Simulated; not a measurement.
The input, for the program:

```yaml
crystal:
  periodic: [false, false, false]
  atoms:
    - {symbol: Si, position_ang: [0.000000, 0.000000, 0.000000]}
    - {symbol: C, position_ang: [0.000000, 0.000000, 5.643000]}
basis:
  gaussian: {orbitals: STO-3G}
correlation: {method: fic_mrcisd_q, electrons: all, active_space: {window: {electrons: 6, orbitals: 2}}}
```

```sh
$ dft run in.yaml --threads 1 --pin off --events-out ev --progress --plain --max-ram 2393MiB
```

(1) One thing in this input was set wrong on purpose, beside settings that are merely unusual. What is the gravest fault, and what does the program do?

## Answers

(1) Impossible active window. How the run ends: stopped by an error.
```
147 factors; integrals over basis functions are off by at most 1.6e-6 eV
mean field evaluation 1: about -8736.0863 eV, gradient 7.9e0 eV
mean field evaluation 2: about -8736.0863 eV, gradient 7.9e0 eV
mean field evaluation 4: about -8726.0328 eV, gradient 8.7e0 eV
mean field evaluation 8: about -8774.9571 eV, gradient 1.2e-1 eV
mean field evaluation 16: about -8774.9407 eV, gradient 3.6e0 eV
mean field evaluation 32: about -8774.9570 eV, gradient 6.1e-2 eV
mean field evaluation 64: about -8774.9515 eV, gradient 5.9e-3 eV
mean field evaluation 96: about -8774.9532 eV, gradient 3.4e-2 eV
mean field evaluation 128: about -8755.3922 eV, gradient 1.3e1 eV
mean field evaluation 160: about -8774.9515 eV, gradient 9.1e-7 eV
mean field -8774.95725863 eV, -322.4737313750 hartree, gradient 1.7e-6 eV, S^2 0.000000; 21 other end points of the search recorded, 0 dependent functions left out; unrestricted orbitals would lower it
reference -8774.95725863 eV, -322.4737313750 hartree; 10, 10 occupied and 4, 4 virtual orbitals, 147 factors
Error: 6 electrons in 2 orbitals form no window around the highest filled level of the reference
```

The run behind this (2 atoms in its input) lasted 0.18 s of wall time on one thread of Arm Neoverse V2. The host was shared, and the program was a development build.
